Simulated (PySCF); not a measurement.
N$_{2}$, triplet, at a GFN2-xTB geometry of the parent state (a higher spin typed on purpose: for a closed-shell molecule this is an excited state).

The PySCF input:
```python
from pyscf import gto, scf, dft

mol = gto.Mole()
mol.atom = '''
    N    -0.00000000   -0.00000000   -0.54911021
    N     0.00000000    0.00000000    0.54911021
'''
mol.basis = 'def2-svp'
mol.spin = 2
mol.verbose = 4
mol.build()

mf = dft.UKS(mol)
mf.xc = 'r2scan'
mf.kernel()
mf.analyze()
```

Question: What does this run give for the total energy, <S^2>, dipole moment, HOMO energy?

Answer: 
```json
{
 "total_energy": "-109.099560 Ha",
 "<S^2>": "2.006",
 "dipole_moment": "0.00 D",
 "HOMO energy": "-2.91 eV"
}
```

These values belong to the state on which the SCF converged, which isn't shown to be the lowest.
